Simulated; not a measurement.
Two isomers of C4H5ClO: A = `CC(=C=O)CCl`, B = `CC=C=C(O)Cl`.

Gas-phase electronic energies from the program, PBE0-D4/def2-TZVP geometries. CCSD(T)/CBS is the MP2 limit (def2-TZVPP, def2-QZVPP) plus CCSD(T) − MP2 in def2-TZVPP, frozen cores. DFT in def2-TZVPP. One conformer a species, not always the lowest.

A:

```xyz
11

C     1.226    0.397    0.502
C     0.049   -0.337   -0.073
C     0.009   -1.649   -0.083
O    -0.018   -2.807   -0.111
C    -1.128    0.408   -0.581
Cl   -2.060    1.221    0.742
H     2.008   -0.286    0.833
H     0.913    0.998    1.360
H     1.659    1.070   -0.245
H    -0.821    1.217   -1.244
H    -1.838   -0.232   -1.101
```

B:

```xyz
11

C    -1.621    0.898   -0.186
C    -0.813   -0.353   -0.321
C     0.478   -0.437   -0.156
C     1.766   -0.515    0.007
O     2.434   -0.782    1.156
Cl    2.869   -0.277   -1.294
H    -2.135    1.119   -1.127
H    -2.396    0.775    0.577
H    -0.996    1.749    0.080
H    -1.365   -1.257   -0.586
H     1.780   -0.919    1.851
```

Which isomer does CCSD(T)/CBS put lower? Give the gap. (An estimate is asked.)

The calculation gave: A, by 99.5 kJ/mol.

Give E(B) − E(A) in kJ/mol with CCSD(T)/def2-TZVPP, MP2/def2-TZVPP, PBE0-D4, PBE-D4, ωB97M-V, CCSD/def2-TZVPP, r2SCAN-D4. (An estimate is asked.)

The calculation gave: CCSD(T)/def2-TZVPP 103.7, MP2/def2-TZVPP 112.4, PBE0-D4 102.7, PBE-D4 100.8, ωB97M-V 104.4, CCSD/def2-TZVPP 104.1, r2SCAN-D4 104.7. None reverses the order clearly.

Largest T1 diagnostic: 0.013.

In def2-TZVPP, CCSD(T) changes the Hartree–Fock value by −12.8 kJ/mol (the triples alone add −0.4 kJ/mol) and MP2 changes it by −4.2 kJ/mol.

Wall-clock times of runs on species here (11 atoms): PBE-D4/def2-TZVPP single point (2 runs), 2.8 to 3 s each; PBE0-D4/def2-TZVPP single point (2 runs), 3.3 to 3.5 s each; r2SCAN-D4/def2-TZVPP single point (2 runs), 5.5 to 6 s each; PBE0-D4/def2-TZVP relaxation (2 runs), 31 to 36 s each; MP2/def2-QZVPP single point (2 runs), 33 to 34 s each; CCSD(T)/def2-TZVPP single point (2 runs), 4.4 to 4.5 min each. They ran on 4 threads of Arm Neoverse V1. The hosts were shared, and the program was a development build.
